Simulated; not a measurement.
Born–Oppenheimer molecular dynamics of C₂H₇B (10 atoms, charge 0, multiplicity 1). It starts from a relaxed structure.

Level of theory: RKS B3LYP-D4/6-31G*.

```
ensemble                      : NVE (velocity Verlet)
time step                     : 0.5 fs
steps asked                   : 250
starting velocities drawn for : 500 K
seed                          : 929373
```

First frame:

```xyz
10
Properties=species:S:1:pos:R:3
B 0.000 -0.085 -0.071
H -0.003 -0.272 1.119
C 1.384 0.068 -0.791
H 1.826 -0.943 -0.849
H 1.335 0.455 -1.815
H 2.105 0.660 -0.213
C -1.383 -0.014 -0.808
H -2.096 -0.768 -0.449
H -1.838 0.957 -0.542
H -1.330 -0.056 -1.902
```

**Question.** What does the run give?

**Answer.** All steps were run.

```
steps done                                               : 250
time covered                                             : 125 fs
mean temperature over the second half                    : 253 K
spread of the potential energy over the second half      : 4.5 meV per atom
mean potential energy of the second half above the start : 25.7 meV per atom
```

The conserved energy stayed within 0.4 meV per atom of its start (net change 0.29 meV per atom), so the integration is sound. The temperature averaged 0.51 of the 500 K drawn at the start: a run that starts near a minimum puts about half its kinetic energy into the potential. A run of 0.12 ps of so small a system gives no equilibrium averages.

**Question.** What happens to the structure?

**Answer.** The same pairs are bonded in the first frame and the last. Pairs count as bonded within 1.25 times the sum of covalent radii (0.12 Å more for H–H). Another seed would give other details.

**Question.** How do temperature and energy run in time?

**Answer.** 
```
time (fs)  T (K)  potential energy less start (eV)  conserved less start (meV/atom)
      0.0    500                             0.000                             0.00
     10.0    293                             0.215                             0.12
     20.0    245                             0.267                             0.27
     30.0    202                             0.311                             0.35
     40.0    114                             0.402                             0.30
     50.0    294                             0.215                             0.16
     60.0    220                             0.291                             0.18
     70.0    249                             0.261                             0.19
     80.0    298                             0.211                             0.23
     90.0    260                             0.250                             0.19
    100.0    276                             0.233                             0.20
    110.0    338                             0.169                             0.19
    120.0    162                             0.353                             0.32
```

Time of the run: 7.2 min on 1 thread of Arm Neoverse V1, on a shared host, peak memory 0.11 GiB.
